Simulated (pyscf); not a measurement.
6 silicon, germanium or tin steps of one kind (substitution at O, radical): reaction energy in eV, from the separated reactants or the lowest minimum found. Single points on ωB97X-D3(BJ)/def2-SVP structures (PySCF, gas phase). Functionals in def2-TZVP; the last column is ωB97M-D3(BJ)/def2-TZVP. Rows were drawn at random from the steps of this kind and element class whose saddle was verified and whose references are stable.

```tsv
step	PBE	r²SCAN	PBE0-D3(BJ)	ωB97M-D3(BJ)
F–C(F)(O–SiH₃)–O–SiH₃ + H• -> HO–SiH₃ + F–C•(F)–O–SiH₃	-0.53	-0.50	-0.37	-0.35
•H₂Si–O–SiH₃ + H₂O -> HO–SiH₂–O–SiH₃ + H•	-0.34	-0.42	-0.43	-0.55
H₃C–CH₂–O–SiH₃ + H• → •H₂C–CH₃ + HO–SiH₃	-1.03	-1.19	-1.00	-1.03
F–C(F)(F)–O–Si(F)(F)–F + H• → HO–Si(F)(F)–F + F–C•(F)–F	-0.61	-0.59	-0.49	-0.46
F–C(F)(F)–O–SiH₃ + H• -> HO–SiH₃ + F–C•(F)–F	-0.37	-0.36	-0.25	-0.23
F–CH(F)–O–SiH₃ + H• → HO–SiH₃ + F–CH•–F	-0.44	-0.48	-0.37	-0.38
```

Differences from the last column (eV): PBE: mean -0.05, median -0.10, mean size 0.12, lower in 4 of 6; r²SCAN: mean -0.09, median -0.13, mean size 0.13, lower in 5 of 6; PBE0-D3(BJ): mean +0.02, median -0.01, mean size 0.04, lower in 3 of 6. PBE is closest for row 3 (0.00 eV apart) and farthest for row 2 (0.21 eV). PBE, r²SCAN and M06-2X carry no added dispersion term. The last column is a level with limits of its own.
